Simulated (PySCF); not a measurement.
Consider methanol, `CO` (CH4O). Numbering: `[CH3:1][OH:2]`

Level of theory: PBE0-D3(BJ)/def2-TZVP single points in PySCF, grid level 2; every species was optimised with PBE0-D3(BJ)/def2-SVP. Zero-point and thermal terms (298.15 K, 1 bar) come from unscaled PBE0-D3(BJ)/def2-SVP harmonic frequencies, with soft modes damped to free rotors in the entropy.

(1) Rank these bonds by dissociation enthalpy, weakest first.
A. O2–H
B. C1–O2

Not ranked, since the method can't order them against a listed neighbour: C1–H (383 kJ/mol).

(2) For O2–H, what are ΔE (electronic) and ΔG(298 K) of the homolysis?

## Answers

(1) B (375 kJ/mol), A (408 kJ/mol).

(2) ΔE = 442 and ΔG = 374 kJ/mol, beside ΔH = 408 kJ/mol. The radicals are `C[O]` and H•.

Note: the order of C1–O2 and C1–H is undecided: the gaps lie inside the method's error (some 10 kJ/mol, one structure a species).

---

Consider gamma-butyrolactone, `O=C1CCCO1` (C4H6O2). Atom numbers as in the mapped SMILES `[O:1]=[C:2]1[CH2:3][CH2:4][CH2:5][O:6]1`. These are map numbers, not IUPAC locants.

Computed at PBE0-D3(BJ)/def2-TZVP // PBE0-D3(BJ)/def2-SVP with PySCF (density fitting, grid level 2). Thermal corrections: GFN2-xTB frequencies, unscaled, ideal gas at 298.15 K and 1 bar, quasi-RRHO entropy. These were taken at the GFN2-xTB minima.

**Question.** Rank these of its sites by proton affinity, highest first.
A. O1 (carboxyl C=O oxygen)
B. O6 (ester-type oxygen)

**Answer.** A (854 kJ/mol), B (764 kJ/mol).

**Question.** For O6 (ester-type oxygen), what are ΔE (electronic) and ΔG(298 K) of removing the proton again?

**Answer.** ΔE = 783 and ΔG = 734 kJ/mol, beside ΔH = 764 kJ/mol. The protonated species is `O=C1CCC[OH+]1`.

---

Consider vinyl iodide, `C=CI` (C2H3I). Atom numbers as in the mapped SMILES `[CH2:1]=[CH:2][I:3]`.

Level of theory: PBE0-D3(BJ)/ma-def2-TZVP single points in PySCF, grid level 2; every species was optimised with PBE0-D3(BJ)/ma-def2-SVP. Zero-point and thermal terms (298.15 K, 1 bar) come from unscaled PBE0-D3(BJ)/ma-def2-SVP harmonic frequencies, with soft modes damped to free rotors in the entropy.

What are the vertical and the adiabatic ionisation energy for forming the radical cation?

9.22 eV vertical and 9.12 eV adiabatic, the latter with zero-point energy.

How far is −ε(HOMO) from the vertical value by ΔSCF?

−ε(HOMO) = 7.10 eV, which is 2.12 eV below the ΔSCF value.

Note: spin-orbit coupling is left out of the energies, which matters for open shells on the heavier atoms; atoms past Kr carry effective core potentials.

Run times: 3 timed runs behind this (inputs of 6 to 12 atoms) took 58 s to 4.9 min of wall time each, on one thread of Arm Neoverse V1. The hosts were shared with other jobs.
